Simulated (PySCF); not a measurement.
Give a PBE0-D3(BJ)/def2-SVP geometry of InChI=1S/C4H6F2/c5-3-1-2-4(3)6/h3-4H,1-2H2/t3-,4+.

```
atom  x, y, z in Å
F1    -1.057   -1.896    0.559
C2    -0.591   -0.854   -0.174
C3     0.914   -0.580   -0.185
C4     0.555    0.922   -0.201
C5    -0.816    0.559    0.381
F6    -0.766    0.544    1.751
H7    -0.994   -0.925   -1.200
H8     1.346   -0.868    0.784
H9     1.519   -1.000   -1.000
H10    1.157    1.601    0.419
H11    0.475    1.335   -1.217
H12   -1.712    1.123    0.073
```

Any rigid rotation of these coordinates is as good. Atoms count from 1 in this order. Of the pairs four or more bonds apart, F6···H8 is among the closest relative to their van der Waals radii: 2.72 Å, 102 % of the sum of Bondi's values. The 4-membered ring C2–C3–C4–C5 has internal angles of 86.9° to 89.0° (sum 351°, against 360° for a flat polygon); it is puckered, 0.15 Å rms from its mean plane, widest ring torsion 22°.

Bonds between heavy atoms (Å): F1–C2 1.357, C2–C3 1.529, C3–C4 1.545, C4–C5 1.534, C5–F6 1.370, C2–C5 1.535.

Method: PBE0-D3(BJ)/def2-SVP geometry optimisation, gas phase in PySCF 2.14.0.

Point group: C1 (no symmetry element, even within 0.4 Å). Stationary, but not proved a minimum. One conformer, not necessarily the lowest (F1–C2–C3–C4 -143°, C2–C3–C4–C5 22°, C3–C4–C5–F6 89°, F1–C2–C5–C4 144°).

Timing: the PBE0-D3(BJ)/def2-SVP geometry optimisation behind this (12 atoms in its input) took 47 s of wall time on one thread of Arm Neoverse V1, with a peak memory of 0.48 GiB. The host was shared, so the time is rough.
